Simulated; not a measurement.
`OC(O)(O)F` + H₂ → `OC(O)F` + H₂O  (hydrogenolysis of a C–O bond)

Computed with an electronic-structure code on PBE0-D4/def2-TZVP structures; ΔE is electronic, products minus reactants. CCSD(T)/CBS adds triple-zeta CCSD(T) − MP2 to the extrapolated MP2 energy (def2 sets, frozen cores). This one scheme is used for every species. DFT in def2-TZVPP. B3LYP here is the variant with VWN-RPA as its local correlation; programs differ in this. One conformer a species, not always the lowest.

```tsv
level	ΔE (kJ/mol)	difference from CCSD(T)/CBS
LDA (SPW92)	-25.3	20.9
PBE-D4	-38.5	7.7
revPBE-D4	-36.0	10.2
BLYP-D4	-41.7	4.5
PBE0-D4	-39.1	7.1
B3LYP-D4	-42.2	4.0
CAM-B3LYP-D4	-38.5	7.7
ωB97M-V	-35.3	10.9
r2SCAN	-31.4	14.8
r2SCANh	-32.7	13.5
LC-ωPBE	-39.6	6.6
RPA@PBE/def2-TZVPP	-40.4	5.8
CCSD(T)/def2-SVP	-14.3	31.9
HF/def2-TZVPP	-45.8	0.4
CCSD(T)/def2-TZVPP	-41.3	4.9
SCS-MP2/def2-QZVPP	-47.6	-1.4
CCSD(T)/CBS	-46.2	0
```

Largest T1 diagnostic among the species: 0.011.

At CCSD(T), def2-SVP lies +31.9 kJ/mol from the extrapolated value and def2-TZVPP +4.9 kJ/mol. From BLYP to BHLYP (50 % exact exchange), in def2-TZVPP and without D4, ΔE moves by +3.5 kJ/mol.

CCSD(T)/CBS has its own doubt, a few kJ/mol and more with outer-core shells, so smaller differences from it don't rank the levels.

Wall-clock times of runs on species here (2 to 8 atoms): CCSD(T)/def2-QZVPP single point (2 runs), 0.15 to 1.4 s each; PBE0-D4/def2-TZVP vibrational analysis (4 runs), 0.15 to 61 s each. They ran on 2 threads of Arm Neoverse V1 or Intel Xeon 6975P-C (where recorded). Some hosts were shared, and the program was a development build.
